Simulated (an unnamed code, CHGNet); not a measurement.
For Ge (P6₃/mmc, No. 194, 4 atoms in the cell; start mp-1007760; another form than the element's usual one), the machine-learned potential CHGNet-r²SCAN (trained on r²SCAN data) gives:

```
Quantity               Value
-------------------  -------
lattice parameter a  3.985 Å
c axis length        6.670 Å
```

What does r²SCAN-D4 in the unnamed code (plane waves, PAW) give for the same quantities?


- lattice constant a: 3.983 Å (is nearly the same)
- lattice parameter c: 6.579 Å (shrinks by 1.4 %)

Changes are worked out from the printed values.

Unless a cell is named, each level is at its own relaxed cell (CHGNet-r²SCAN 22.93, r²SCAN-D4 22.60 Å³/atom).

Caveats: the relaxation could not lower the start's symmetry, so the cell can be a saddle point above a distorted one (CHGNet-r²SCAN, r²SCAN-D4). The unnamed code's density-functional and Hartree–Fock values are scalar-relativistic unless marked +SOC, with PAW data made under PBE.

A start named mp-… is a Materials Project structure, which need not be a measured phase.

The unnamed code is a first-principles code.
